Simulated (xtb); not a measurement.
# C4H7N (SMILES C#CCNC) at 3 levels

Wanted: a comparison of 3 runs (GFN2-xTB, GFN0-xTB, GFN1-xTB) of C4H7N. 

The results are computed with xtb 6.7.1.

2 further runs of the same task are left out: 2 set aside as unsound or not needed.

**1. Starting point**

C4H7N: 12 atoms, total charge 0, spin state singlet. As SMILES, `C#CCNC`. Geometry: relaxed at PBE0-D4/def2-TZVP. This is a higher conformer, about 7 kJ/mol above the lowest found by a separate search.

Bond lengths: C1–C2 1.200 Å, C2–C3 1.454 Å, C3–N4 1.450 Å, N4–C5 1.445 Å, C1–H6 1.064 Å, C3–H7 1.097 Å, C3–H8 1.106 Å, N4–H9 1.012 Å, C5–H10 1.091 Å, C5–H11 1.103 Å, C5–H12 1.094 Å. Some angles: C1–C2–C3 178.8°, C2–C3–N4 111.9°, C3–N4–C5 112.2°, C2–C1–H6 179.4°, C2–C3–H7 109.1°, C2–C3–H8 108.4°, N4–C3–H7 108.4°, N4–C3–H8 112.9°, C3–N4–H9 109.3°, C5–N4–H9 110.6°.

**2. Energy and forces at GFN2-xTB (run 1)**

File struc.xyz:

```xyz
12
start
C     -2.776600     0.884700     0.338500
C     -1.637300     0.707400     0.007100
C     -0.247300     0.503300    -0.367700
N      0.292000    -0.718300     0.197500
C      1.710100    -0.853200    -0.045800
H     -3.790700     1.036300     0.623100
H     -0.176800     0.439400    -1.460300
H      0.327900     1.401700    -0.076500
H      0.096400    -0.742100     1.190000
H      2.081400    -1.754400     0.444500
H      2.309900     0.004600     0.302800
H      1.888000    -0.964800    -1.119300
```

On the command line:

```
$ xtb struc.xyz -c 0 --gfn 2 --json --grad > run.log
```

Standard output:

```text
* xtb version 6.7.1
[...]
          :  # basis functions                  27          :
[...]
          :  # electrons                        28          :
[...]
          :  Hamiltonian                  GFN2-xTB          :
[...]
          :  net charge                          0          :
          :  unpaired electrons                  0          :
[...]
   *** convergence criteria satisfied after 10 iterations ***
[...]
         ::                     SUMMARY                     ::
         :::::::::::::::::::::::::::::::::::::::::::::::::::::
         :: total energy             -14.962778272558 Eh    ::
         :: gradient norm              0.016009018092 Eh/a0 ::
         :: HOMO-LUMO gap              5.419731493778 eV    ::
         ::.................................................::
         :: SCC energy               -15.237873828332 Eh    ::
         :: -> isotropic ES            0.008994837713 Eh    ::
         :: -> anisotropic ES          0.003562568672 Eh    ::
         :: -> anisotropic XC          0.018018313077 Eh    ::
         :: -> dispersion             -0.005723567287 Eh    ::
         :: repulsion energy           0.275095555774 Eh    ::
         :: add. restraining           0.000000000000 Eh    ::
         :: total charge               0.000000000000 e     ::
         :::::::::::::::::::::::::::::::::::::::::::::::::::::
[...]
        14        2.0000           -0.3564044              -9.6983 (HOMO)
        15                         -0.1572329              -4.2785 (LUMO)
[...]
     #   Z          covCN         q      C6AA      α(0)
     1   6 C        1.908    -0.106    34.053     9.424
     2   6 C        1.965    -0.028    31.804     9.107
     3   6 C        3.749     0.036    20.038     6.384
     4   7 N        2.681    -0.245    26.393     7.630
     5   6 C        3.695    -0.023    21.156     6.580
     6   1 H        0.927     0.076     2.017     2.221
     7   1 H        0.924     0.051     2.302     2.373
     8   1 H        0.922     0.023     2.692     2.566
     9   1 H        0.860     0.135     1.506     1.922
    10   1 H        0.924     0.036     2.497     2.471
    11   1 H        0.923     0.008     2.931     2.677
    12   1 H        0.924     0.037     2.495     2.470
[...]
          | TOTAL ENERGY              -14.962778272558 Eh   |
          | GRADIENT NORM               0.016009018092 Eh/α |
          | HOMO-LUMO GAP               5.419731493778 eV   |
           -------------------------------------------------
[...]
```

Standard error:

```text
normal termination of xtb
```

Run time: 0.029 s. Hardware: 1 thread of Intel Xeon 6975P-C (Granite Rapids), shared host.

**3. Energy and gradient at GFN0-xTB (run 2)**

File input.inp:

```
$chrg 0
$spin 0
$end
```

File geom.xyz:

```xyz
12
start
C     -2.776600     0.884700     0.338500
C     -1.637300     0.707400     0.007100
C     -0.247300     0.503300    -0.367700
N      0.292000    -0.718300     0.197500
C      1.710100    -0.853200    -0.045800
H     -3.790700     1.036300     0.623100
H     -0.176800     0.439400    -1.460300
H      0.327900     1.401700    -0.076500
H      0.096400    -0.742100     1.190000
H      2.081400    -1.754400     0.444500
H      2.309900     0.004600     0.302800
H      1.888000    -0.964800    -1.119300
```

On the command line:

```
$ xtb geom.xyz --input input.inp --grad --gfn 0 | tee geom.out
```

Standard output:

```text
* xtb version 6.7.1
[...]
          :  # basis functions                  34          :
[...]
          :  # electrons                        28          :
[...]
 Zeroth order Hamiltonian       ...        0 min,  0.000 sec ( 11.430%)
[...]
         ::                     SUMMARY                     ::
         :::::::::::::::::::::::::::::::::::::::::::::::::::::
         :: total energy             -15.245877120989 Eh    ::
         :: gradient norm              0.018228084439 Eh/a0 ::
         :: HOMO-LUMO gap              5.701729227688 eV    ::
         ::.................................................::
         :: H0 energy                -15.443447987306 Eh    ::
         :: repulsion energy           0.283767726468 Eh    ::
         :: electrostat energy        -0.057983997054 Eh    ::
         :: -> Gsolv                   0.000000000000 Eh    ::
         ::    -> Gsasa                0.000000000000 Eh    ::
         ::    -> Gshift               0.000000000000 Eh    ::
         :: dispersion energy         -0.002752779298 Eh    ::
         :: short-range corr.         -0.025460083799 Eh    ::
         :: add. restraining           0.000000000000 Eh    ::
         :: total charge              -0.000000000000 e     ::
         :::::::::::::::::::::::::::::::::::::::::::::::::::::
[...]
        14        2.0000           -0.4286821             -11.6650 (HOMO)
        15                         -0.2191474              -5.9633 (LUMO)
[...]
     #   Z          covCN         q      C6AA      α(0)
     1   6 C        1.908    -0.241    38.931    10.065
     2   6 C        1.965    -0.060    33.254     9.302
     3   6 C        3.749     0.255    18.751     6.250
     4   7 N        2.681    -0.819    42.245     9.731
     5   6 C        3.695     0.021    22.795     6.909
     6   1 H        0.927     0.170     1.265     1.759
     7   1 H        0.924     0.060     2.199     2.319
     8   1 H        0.922     0.027     2.629     2.536
     9   1 H        0.860     0.349     0.583     1.196
    10   1 H        0.924     0.086     1.914     2.164
    11   1 H        0.923     0.059     2.206     2.323
    12   1 H        0.924     0.092     1.861     2.133
[...]
          | TOTAL ENERGY              -15.245877120989 Eh   |
          | GRADIENT NORM               0.018228084439 Eh/α |
          | HOMO-LUMO GAP               5.701729227688 eV   |
           -------------------------------------------------
[...]
```

Standard error:

```text
normal termination of xtb
```

It took 0.025 s on 1 thread of Intel Xeon 6975P-C (Granite Rapids), shared host.

**4. Energy and forces at GFN1-xTB (run 3)**

File struc.xyz:

```xyz
12
start
C     -2.77660000     0.88470000     0.33850000
C     -1.63730000     0.70740000     0.00710000
C     -0.24730000     0.50330000    -0.36770000
N      0.29200000    -0.71830000     0.19750000
C      1.71010000    -0.85320000    -0.04580000
H     -3.79070000     1.03630000     0.62310000
H     -0.17680000     0.43940000    -1.46030000
H      0.32790000     1.40170000    -0.07650000
H      0.09640000    -0.74210000     1.19000000
H      2.08140000    -1.75440000     0.44450000
H      2.30990000     0.00460000     0.30280000
H      1.88800000    -0.96480000    -1.11930000
```

On the command line:

```
$ xtb struc.xyz --json --grad --gfn 1 > struc.out 2> xtb.err
```

Standard output:

```text
* xtb version 6.7.1
[...]
          :  # basis functions                  34          :
[...]
          :  # electrons                        28          :
[...]
          :  Hamiltonian                  GFN1-xTB          :
[...]
          :  net charge                          0          :
          :  unpaired electrons                  0          :
[...]
   *** convergence criteria satisfied after 10 iterations ***
[...]
         ::                     SUMMARY                     ::
         :::::::::::::::::::::::::::::::::::::::::::::::::::::
         :: total energy             -15.343664148956 Eh    ::
         :: gradient norm              0.024181974018 Eh/a0 ::
         :: HOMO-LUMO gap              5.570927007826 eV    ::
         ::.................................................::
         :: SCC energy               -15.607382019636 Eh    ::
         :: -> electrostatic           0.016907928186 Eh    ::
         :: repulsion energy           0.267227246516 Eh    ::
         :: dispersion energy         -0.003509375836 Eh    ::
         :: halogen bond corr.         0.000000000000 Eh    ::
         :: add. restraining           0.000000000000 Eh    ::
         :: total charge               0.000000000000 e     ::
         :::::::::::::::::::::::::::::::::::::::::::::::::::::
[...]
        14        2.0000           -0.3960139             -10.7761 (HOMO)
        15                         -0.1912861              -5.2052 (LUMO)
[...]
     #   Z sym  total        # sym  WBO       # sym  WBO       # sym  WBO
 ---------------------------------------------------------------------------
     1   6 C    3.985 --     2 C    2.906     6 H    0.981
     2   6 C    3.983 --     1 C    2.906     3 C    1.044
     3   6 C    3.981 --     2 C    1.044     4 N    0.976     7 H    0.960
                             8 H    0.953
     4   7 N    2.998 --     5 C    0.996     3 C    0.976     9 H    0.950
     5   6 C    3.977 --     4 N    0.996    12 H    0.989    10 H    0.987
                            11 H    0.980
     6   1 H    0.994 --     1 C    0.981
     7   1 H    1.017 --     3 C    0.960
     8   1 H    1.008 --     3 C    0.953
     9   1 H    0.974 --     4 N    0.950
    10   1 H    1.010 --     5 C    0.987
    11   1 H    1.004 --     5 C    0.980
[...]
          | TOTAL ENERGY              -15.343664148956 Eh   |
          | GRADIENT NORM               0.024181974018 Eh/α |
          | HOMO-LUMO GAP               5.570927007826 eV   |
           -------------------------------------------------
[...]
```

Standard error:

```text
normal termination of xtb
```

Run time: 0.029 s. Hardware: 1 thread of Intel Xeon 6975P-C (Granite Rapids), shared host.

**5. The series**

| run | level | energy (Eh) | dipole moment (D) | HOMO energy (eV) | LUMO energy (eV) | wall time |
| --- | --- | --- | --- | --- | --- | --- |
| 1 | GFN2-xTB | -14.962778 | 1.33 | -9.70 | -4.28 | 0.029 s |
| 2 | GFN0-xTB | -15.245877 | 1.89 | -11.66 | -5.96 | 0.025 s |
| 3 | GFN1-xTB | -15.343664 | 1.79 | -10.78 | -5.21 | 0.029 s |

**6. Results**

| quantity | value |
| --- | --- |
| run 3: total energy | -15.34366 Eh |
| run 3: dipole moment | 1.79 D |
| run 3: HOMO energy | -10.78 eV |
| run 3: LUMO energy | -5.21 eV |
| run 3: HOMO–LUMO gap | 5.57 eV |
| run 3: dispersion energy | -9.21 kJ/mol |
| run 3: largest force on an atom | 0.715 eV/Å |

**Reading.** The dipole moment (its size) runs from 1.33 D (GFN2-xTB) to 1.89 D (GFN0-xTB). The HOMO–LUMO gap runs from 5.42 eV (GFN2-xTB) to 5.70 eV (GFN0-xTB). Force-field and semi-empirical energies have zeros of their own, so their totals don't compare. All runs together took 0.083 s, the longest 0.029 s.
